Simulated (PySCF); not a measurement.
PySCF input file for nitrogen trifluoride (F₃N), SMILES FN(F)F, PBE/def2-TZVPD. The structure is a stationary point at B3LYP-D3(BJ)/def2-TZVP.

```python
import numpy as np
from pyscf import gto, scf, dft, lo
from pyscf.data import radii
from pyscf.prop.polarizability import rks as pol

mol = gto.M(
    atom='''
    F    -1.07094166    0.61830846   -0.12515631
    N     0.00000000    0.00000000    0.48274575
    F    -0.00000000   -1.23661692   -0.12515630
    F     1.07094167    0.61830846   -0.12515631
    ''',
    basis='def2-TZVPD',
    charge=0,
    spin=0,
    symmetry=True,
    max_memory=1600,
    verbose=4,
)
mf = dft.RKS(mol, xc='pbe').density_fit(auxbasis='def2-universal-jkfit')
mf.grids.level = 3
mf.conv_tol = 1e-10
mf.max_cycle = 100
mf.kernel()
mf.analyze()

# [left out here: the lines that compute and print the populations, bond orders and multipoles]
```

Log of the run:

```
PySCF version 2.14.0

[INPUT] verbose = 4
[INPUT] num. atoms = 4
[INPUT] num. electrons = 34
[INPUT] charge = 0
[INPUT] spin (= nelec alpha-beta = 2S) = 0
[INPUT] symmetry True subgroup None
[INPUT] Mole.unit = angstrom
[INPUT] Symbol           X                Y                Z      unit          X                Y                Z       unit  Magmom
[INPUT]  1 F     -1.070941660000   0.618308460000  -0.125156310000 AA   -2.023786432787   1.168433649902  -0.236511148661 Bohr   0.0
[INPUT]  2 N      0.000000000000   0.000000000000   0.482745750000 AA    0.000000000000   0.000000000000   0.912257255298 Bohr   0.0
[INPUT]  3 F      0.000000000000  -1.236616920000  -0.125156300000 AA    0.000000000000  -2.336867299803  -0.236511129764 Bohr   0.0
[INPUT]  4 F      1.070941670000   0.618308460000  -0.125156310000 AA    2.023786451684   1.168433649902  -0.236511148661 Bohr   0.0

nuclear repulsion = 132.617685785943
point group symmetry = C3v, use subgroup Cs
symmetry origin: [ 5.00221637e-09  0.00000000e+00 -1.66740538e-09]
symmetry axis x: [ 8.66025405e-01  4.99999998e-01 -3.51811921e-09]
symmetry axis y: [6.05912509e-10 5.98676719e-09 1.00000000e+00]
symmetry axis z: [ 4.99999998e-01 -8.66025405e-01  4.88173623e-09]
num. orbitals of irrep A' = 92
num. orbitals of irrep A" = 65
number of shells = 55
number of NR pGTOs = 217
number of NR cGTOs = 157
basis = def2-TZVPD
ecp = {}


******** <class 'pyscf.df.df_jk.DFSymAdaptedRKS'> ********
method = DFSymAdaptedRKS
initial guess = minao
damping factor = 0
level_shift factor = 0
DIIS = <class 'pyscf.scf.diis.CDIIS'>
diis_start_cycle = 1
diis_space = 8
diis_damp = 0
SCF conv_tol = 1e-10
SCF conv_tol_grad = None
SCF max_cycles = 100
direct_scf = False
XC library pyscf.dft.libxc version 7.1.2
    S. Lehtola, C. Steigemann, M. J. T. Oliveira, and M. A. L. Marques,  SoftwareX 7, 1–5 (2018)
XC functionals = pbe
    J. P. Perdew, K. Burke, and M. Ernzerhof,  Phys. Rev. Lett. 77, 3865 (1996)
[...]
MO #69 (A" #27), energy= 1.31485970058536 occ= 0
MO #70 (A' #43), energy= 1.32478348407865 occ= 0
MO #71 (A" #28), energy= 1.3247848635891 occ= 0
MO #72 (A' #44), energy= 1.32922907697127 occ= 0
MO #73 (A" #29), energy= 1.51700394292185 occ= 0
MO #74 (A' #45), energy= 1.51700498438973 occ= 0
MO #75 (A' #46), energy= 2.00264530996689 occ= 0
MO #76 (A" #30), energy= 2.04879716400377 occ= 0
MO #77 (A" #31), energy= 2.08482847444346 occ= 0
MO #78 (A' #47), energy= 2.08482964105262 occ= 0
MO #79 (A' #48), energy= 2.10491889138663 occ= 0
MO #80 (A" #32), energy= 2.13500654221337 occ= 0
MO #81 (A' #49), energy= 2.13500723552714 occ= 0
MO #82 (A" #33), energy= 2.1524901929036 occ= 0
MO #83 (A' #50), energy= 2.19959813948133 occ= 0
MO #84 (A" #34), energy= 2.19960237501235 occ= 0
MO #85 (A' #51), energy= 2.27719754736911 occ= 0
MO #86 (A' #52), energy= 2.30621266725018 occ= 0
MO #87 (A" #35), energy= 2.30621279730531 occ= 0
MO #88 (A' #53), energy= 2.49547772298792 occ= 0
MO #89 (A" #36), energy= 2.49547794185402 occ= 0
MO #90 (A' #54), energy= 2.59194628192919 occ= 0
MO #91 (A' #55), energy= 2.91470401125127 occ= 0
MO #92 (A" #37), energy= 3.02891752782237 occ= 0
MO #93 (A' #56), energy= 3.02891949361464 occ= 0
MO #94 (A" #38), energy= 3.29993586317264 occ= 0
MO #95 (A" #39), energy= 3.32896760914356 occ= 0
MO #96 (A' #57), energy= 3.32897265392508 occ= 0
MO #97 (A' #58), energy= 3.36033134012091 occ= 0
MO #98 (A" #40), energy= 3.36033369944076 occ= 0
MO #99 (A' #59), energy= 3.43733106717801 occ= 0
MO #100 (A' #60), energy= 3.61128849045508 occ= 0
MO #101 (A' #61), energy= 3.81494887706115 occ= 0
MO #102 (A" #41), energy= 3.81494929748851 occ= 0
MO #103 (A' #62), energy= 3.83260203787722 occ= 0
MO #104 (A" #42), energy= 4.02084797456177 occ= 0
MO #105 (A' #63), energy= 4.02085611145039 occ= 0
MO #106 (A" #43), energy= 4.09972790786267 occ= 0
MO #107 (A' #64), energy= 4.0997282787611 occ= 0
MO #108 (A' #65), energy= 4.10840816934887 occ= 0
MO #109 (A" #44), energy= 4.16307423531507 occ= 0
MO #110 (A' #66), energy= 4.63617502888215 occ= 0
MO #111 (A" #45), energy= 4.70658713797761 occ= 0
MO #112 (A' #67), energy= 4.7065873893837 occ= 0
MO #113 (A" #46), energy= 4.79215676380058 occ= 0
MO #114 (A' #68), energy= 4.7921610189049 occ= 0
MO #115 (A" #47), energy= 5.50132983607081 occ= 0
MO #116 (A' #69), energy= 5.50133314250188 occ= 0
MO #117 (A' #70), energy= 5.75841110495357 occ= 0
MO #118 (A" #48), energy= 6.66741416563324 occ= 0
MO #119 (A' #71), energy= 6.66741852740789 occ= 0
MO #120 (A" #49), energy= 6.67159537336812 occ= 0
MO #121 (A" #50), energy= 6.6771831979888 occ= 0
MO #122 (A' #72), energy= 6.67718375503568 occ= 0
MO #123 (A" #51), energy= 6.68469179747046 occ= 0
MO #124 (A' #73), energy= 6.68469580895895 occ= 0
MO #125 (A" #52), energy= 6.69260390094562 occ= 0
MO #126 (A' #74), energy= 6.69509380705639 occ= 0
MO #127 (A' #75), energy= 6.81308007021579 occ= 0
MO #128 (A" #53), energy= 6.81308155183476 occ= 0
MO #129 (A' #76), energy= 6.84035160752101 occ= 0
MO #130 (A' #77), energy= 6.99824655747392 occ= 0
MO #131 (A" #54), energy= 7.01142997978338 occ= 0
MO #132 (A' #78), energy= 7.01144604077612 occ= 0
MO #133 (A" #55), energy= 7.1922704099846 occ= 0
MO #134 (A' #79), energy= 7.21623028070292 occ= 0
MO #135 (A" #56), energy= 7.21624762535041 occ= 0
MO #136 (A" #57), energy= 7.57615446536562 occ= 0
MO #137 (A' #80), energy= 7.57616268814983 occ= 0
MO #138 (A' #81), energy= 7.65631107276331 occ= 0
MO #139 (A' #82), energy= 8.23872420219823 occ= 0
MO #140 (A" #58), energy= 8.23873738494148 occ= 0
MO #141 (A" #59), energy= 8.25893296098423 occ= 0
MO #142 (A' #83), energy= 8.27454136990119 occ= 0
MO #143 (A' #84), energy= 8.31217378913382 occ= 0
MO #144 (A" #60), energy= 8.31224012264713 occ= 0
MO #145 (A" #61), energy= 8.44098050262846 occ= 0
MO #146 (A" #62), energy= 8.46753922039825 occ= 0
MO #147 (A' #85), energy= 8.46754124802232 occ= 0
MO #148 (A' #86), energy= 8.64852951820243 occ= 0
MO #149 (A' #87), energy= 8.73519185314804 occ= 0
MO #150 (A" #63), energy= 8.73519564137682 occ= 0
MO #151 (A' #88), energy= 9.25932694832006 occ= 0
MO #152 (A" #64), energy= 9.32820582607427 occ= 0
MO #153 (A' #89), energy= 9.328240348727 occ= 0
MO #154 (A' #90), energy= 31.4656873782024 occ= 0
MO #155 (A" #65), energy= 56.9201762488823 occ= 0
MO #156 (A' #91), energy= 56.9201771516007 occ= 0
MO #157 (A' #92), energy= 56.9836566779334 occ= 0
 ** Mulliken pop on meta-lowdin orthogonal AOs  **
 ** Mulliken pop  **
pop of  0 F 1s            1.99995
pop of  0 F 2s            1.90393
pop of  0 F 3s            0.00533
pop of  0 F 4s            0.00113
pop of  0 F 5s            0.00067
pop of  0 F 6s            0.00047
pop of  0 F 2px           1.58168
pop of  0 F 2py           1.81521
pop of  0 F 2pz           1.83144
pop of  0 F 3px           0.00287
pop of  0 F 3py           0.00242
pop of  0 F 3pz           0.00172
pop of  0 F 4px           0.00027
pop of  0 F 4py           0.00027
pop of  0 F 4pz           0.00041
pop of  0 F 5px           0.00033
pop of  0 F 5py           0.00032
pop of  0 F 5pz           0.00063
pop of  0 F 3dxy          0.00201
pop of  0 F 3dyz          0.00077
pop of  0 F 3dz^2         0.00095
pop of  0 F 3dxz          0.00170
pop of  0 F 3dx2-y2       0.00146
pop of  0 F 4dxy          0.00047
pop of  0 F 4dyz          0.00020
pop of  0 F 4dz^2         0.00033
pop of  0 F 4dxz          0.00031
pop of  0 F 4dx2-y2       0.00038
pop of  0 F 5dxy          0.00017
pop of  0 F 5dyz          0.00016
pop of  0 F 5dz^2         0.00023
pop of  0 F 5dxz          0.00018
pop of  0 F 5dx2-y2       0.00026
pop of  0 F 4f-3          0.00010
pop of  0 F 4f-2          0.00010
pop of  0 F 4f-1          0.00002
pop of  0 F 4f+0          0.00005
pop of  0 F 4f+1          0.00005
pop of  0 F 4f+2          0.00005
pop of  0 F 4f+3          0.00005
pop of  1 N 1s            1.99990
pop of  1 N 2s            1.61436
pop of  1 N 3s            0.01474
pop of  1 N 4s            0.00046
pop of  1 N 5s            0.00023
pop of  1 N 6s            0.00019
pop of  1 N 2px           0.76919
pop of  1 N 2py           0.76919
pop of  1 N 2pz           1.30891
pop of  1 N 3px           0.00745
pop of  1 N 3py           0.00745
pop of  1 N 3pz           0.00204
pop of  1 N 4px           0.00016
pop of  1 N 4py           0.00016
pop of  1 N 4pz           0.00037
pop of  1 N 3dxy          0.00410
pop of  1 N 3dyz          0.00531
pop of  1 N 3dz^2         0.00503
pop of  1 N 3dxz          0.00531
pop of  1 N 3dx2-y2       0.00410
pop of  1 N 4dxy          0.00002
pop of  1 N 4dyz          0.00004
pop of  1 N 4dz^2         0.00043
pop of  1 N 4dxz          0.00004
pop of  1 N 4dx2-y2       0.00002
pop of  1 N 5dxy          0.00035
pop of  1 N 5dyz          0.00014
pop of  1 N 5dz^2         0.00075
pop of  1 N 5dxz          0.00014
pop of  1 N 5dx2-y2       0.00035
pop of  1 N 4f-3          0.00048
pop of  1 N 4f-2          0.00013
pop of  1 N 4f-1          0.00023
pop of  1 N 4f+0          0.00050
pop of  1 N 4f+1          0.00023
pop of  1 N 4f+2          0.00013
pop of  1 N 4f+3          0.00029
pop of  2 F 1s            1.99995
pop of  2 F 2s            1.90393
pop of  2 F 3s            0.00533
pop of  2 F 4s            0.00113
pop of  2 F 5s            0.00067
pop of  2 F 6s            0.00047
pop of  2 F 2px           1.93198
pop of  2 F 2py           1.46492
pop of  2 F 2pz           1.83144
pop of  2 F 3px           0.00220
pop of  2 F 3py           0.00309
pop of  2 F 3pz           0.00172
pop of  2 F 4px           0.00028
pop of  2 F 4py           0.00026
pop of  2 F 4pz           0.00041
pop of  2 F 5px           0.00032
pop of  2 F 5py           0.00033
pop of  2 F 5pz           0.00063
pop of  2 F 3dxy          0.00118
pop of  2 F 3dyz          0.00216
pop of  2 F 3dz^2         0.00095
pop of  2 F 3dxz          0.00030
pop of  2 F 3dx2-y2       0.00229
pop of  2 F 4dxy          0.00033
pop of  2 F 4dyz          0.00037
pop of  2 F 4dz^2         0.00033
pop of  2 F 4dxz          0.00014
pop of  2 F 4dx2-y2       0.00052
pop of  2 F 5dxy          0.00031
pop of  2 F 5dyz          0.00020
pop of  2 F 5dz^2         0.00023
pop of  2 F 5dxz          0.00014
pop of  2 F 5dx2-y2       0.00012
pop of  2 F 4f-3          0.00010
pop of  2 F 4f-2          0.00003
pop of  2 F 4f-1          0.00006
pop of  2 F 4f+0          0.00005
pop of  2 F 4f+1          0.00000
pop of  2 F 4f+2          0.00012
pop of  2 F 4f+3          0.00005
pop of  3 F 1s            1.99995
pop of  3 F 2s            1.90393
pop of  3 F 3s            0.00533
pop of  3 F 4s            0.00113
pop of  3 F 5s            0.00067
pop of  3 F 6s            0.00047
pop of  3 F 2px           1.58168
pop of  3 F 2py           1.81521
pop of  3 F 2pz           1.83144
pop of  3 F 3px           0.00287
pop of  3 F 3py           0.00242
pop of  3 F 3pz           0.00172
pop of  3 F 4px           0.00027
pop of  3 F 4py           0.00027
pop of  3 F 4pz           0.00041
pop of  3 F 5px           0.00033
pop of  3 F 5py           0.00032
pop of  3 F 5pz           0.00063
pop of  3 F 3dxy          0.00201
pop of  3 F 3dyz          0.00077
pop of  3 F 3dz^2         0.00095
pop of  3 F 3dxz          0.00170
pop of  3 F 3dx2-y2       0.00146
pop of  3 F 4dxy          0.00047
pop of  3 F 4dyz          0.00020
pop of  3 F 4dz^2         0.00033
pop of  3 F 4dxz          0.00031
pop of  3 F 4dx2-y2       0.00038
pop of  3 F 5dxy          0.00017
pop of  3 F 5dyz          0.00016
pop of  3 F 5dz^2         0.00023
pop of  3 F 5dxz          0.00018
pop of  3 F 5dx2-y2       0.00026
pop of  3 F 4f-3          0.00010
pop of  3 F 4f-2          0.00010
pop of  3 F 4f-1          0.00002
pop of  3 F 4f+0          0.00005
pop of  3 F 4f+1          0.00005
pop of  3 F 4f+2          0.00005
pop of  3 F 4f+3          0.00005
 [note: PySCF takes these on meta-Lowdin orbitals]
 ** Mulliken atomic charges  **
charge of    0F =     -0.15904
charge of    1N =      0.47712
charge of    2F =     -0.15904
charge of    3F =     -0.15904
Dipole moment(X, Y, Z, Debye): -0.00001, -0.00001,  0.15362
Mulliken charges [-0.09  0.27 -0.09 -0.09] spin [0. 0. 0. 0.]
lowdin charges [ 0.027  -0.0809  0.027   0.027 ] spin [0. 0. 0. 0.]
meta_lowdin charges [-0.159   0.4771 -0.159  -0.159 ] spin [0. 0. 0. 0.]
IAO charges [-0.1636  0.4907 -0.1636 -0.1636] spin [0. 0. 0. 0.]
bond order F1-N2: Mayer 0.888, Wiberg (Lowdin) 1.983
bond order F1-F3: Mayer 0.062, Wiberg (Lowdin) 0.411
bond order N2-F3: Mayer 0.888, Wiberg (Lowdin) 1.983
bond order F1-F4: Mayer 0.062, Wiberg (Lowdin) 0.411
bond order N2-F4: Mayer 0.888, Wiberg (Lowdin) 1.983
bond order F3-F4: Mayer 0.062, Wiberg (Lowdin) 0.411
dipole / D [-0.     -0.      0.1536] traceless quadrupole (Buckingham) / D A [[ 0.0186 -0.      0.    ]
 [-0.      0.0186  0.    ]
 [ 0.      0.     -0.0373]]
ESP charges [-0.0167  0.049  -0.0155 -0.0167]
Isotropic polarizability 20.0063627918
Polarizability anisotropy 6.09754209886
```

Self-consistency was reached.
